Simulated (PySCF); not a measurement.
Compound: C4H9NO.
Cartesian coordinates in Å at the GFN2-xTB level; atoms count from 1:
```
atom  x, y, z in Å
C1    -0.7285   -1.2961    0.0924
C2    -0.0677    0.0565   -0.1898
C3    -1.1182    1.1305   -0.4515
C4     0.7697    0.4315    1.0295
N5     2.0197   -0.0939    1.0233
O6     0.3666    1.1081    1.9465
H7    -1.3772   -1.2154    0.9614
H8    -1.3284   -1.6042   -0.7610
H9     0.0170   -2.0645    0.2881
H10    0.5901   -0.0389   -1.0606
H11   -1.8040    0.8121   -1.2329
H12   -0.6445    2.0605   -0.7564
H13   -1.6788    1.3193    0.4604
H14    2.6179    0.0684    1.8164
H15    2.3619   -0.6659    0.2728
```

Structure optimised with GFN2-xTB, isolated species.

Take the most abundant isotopes and a rigid rotor. The values belong to one conformer with, in the numbering `[CH3:1][CH:2]([CH3:3])[C:4]([NH2:5])=[O:6]`, C1–C2–C4–N5 85°, C2–C4–N5–H -177° and 1°.

(1) Give the principal moments of inertia and the rotational constants in GHz.

(2) What kind of rotor is it?

(3) Is it planar, by Δ = Ic − Ia − Ib?

(4) Give the other two planar moments, Paa and Pbb, and the rms extents of the mass along the axes.

## Answers

(1) Ia = 102.36, Ib = 170.65, Ic = 216.86 u·Å²; 505379 MHz·u·Å²/I gives 4937, 2962 and 2330 MHz, that is A = 4.9374, B = 2.9615, C = 2.3305 GHz.

(2) An asymmetric top; Ray's κ = -0.516.

(3) Not planar: Δ = Ic − Ia − Ib = -56.15 u·Å². For a rigid frame Δ = −2 Σ m c², so Σ m c² = 28.07 u·Å² lies off the ab plane: 8.57 from hydrogen and 19.51 from heavier atoms. The atom farthest from that plane is 1.63 Å away.

(4) Paa = Σ m a² = (Ib + Ic − Ia)/2 = 142.58 and Pbb = Σ m b² = (Ia + Ic − Ib)/2 = 74.28 u·Å². With the mass M = 87.07 u, the rms extents √(P/M) along a, b and c are 1.28, 0.92, 0.57 Å.

GFN2-xTB frequencies: not computed here. Zero-point vibration and centrifugal distortion are left out.

The B3LYP/pcJ-1 indirect spin-spin coupling run behind this (15 atoms in its input) needed 20 s (wall time) on one thread (processor not recorded).
